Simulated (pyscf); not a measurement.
A first-order saddle from PySCF, ωB97X-D3(BJ)/def2-SVP:

```
Cd
C 1 2.1106
H 2 1.0995 1 111.88
H 2 1.1006 3 108.92 1 121.14
H 2 1.1007 3 108.89 4 117.76
H 1 1.8435 2 157.67 3 -0.74
H 6 1.1491 1 83.35 2 -179.88
Te 7 1.9304 6 160.70 1 4.45
H 8 1.6602 7 88.54 6 82.13
```

Surface: singlet, charge 0. Lowest wavenumbers (cm⁻¹): 1235i, 24, 86, 136, 141.

Problem. Which two sides does it connect, and which bonds change?

Solution. H₃C–Cd–TeH (SMILES [CH3][Cd][TeH]) + H₂ (SMILES [H][H]) ⇌ H₃C–CdH (SMILES [CH3][CdH]) + TeH₂ (SMILES [TeH2]), a four-centre exchange read from left to right: Cd–Te, H–H broken and Cd–H, H–Te formed. At ωB97M-D3(BJ)/def2-TZVP it lies +42.2 kcal/mol from the left side and +17.8 kcal/mol from the right (each side as separated species at their lowest minima found). On the product side the descent ends in an adduct with a Cd–Te contact (not fully relaxed), 6.1 kcal/mol under the separated species and 18.8 kcal/mol under the saddle at ωB97X-D3(BJ)/def2-TZVP. What is counted as broken (Cd–Te) persists as a longer contact in the product adduct; parting that adduct is a step of its own. At ωB97X-D3(BJ)/def2-TZVP the barrier from the zero used here is 44.5 kcal/mol. One saddle was located; it need not be the lowest between these sides. Elements past Kr carry the def2 core potentials, without spin-orbit coupling.
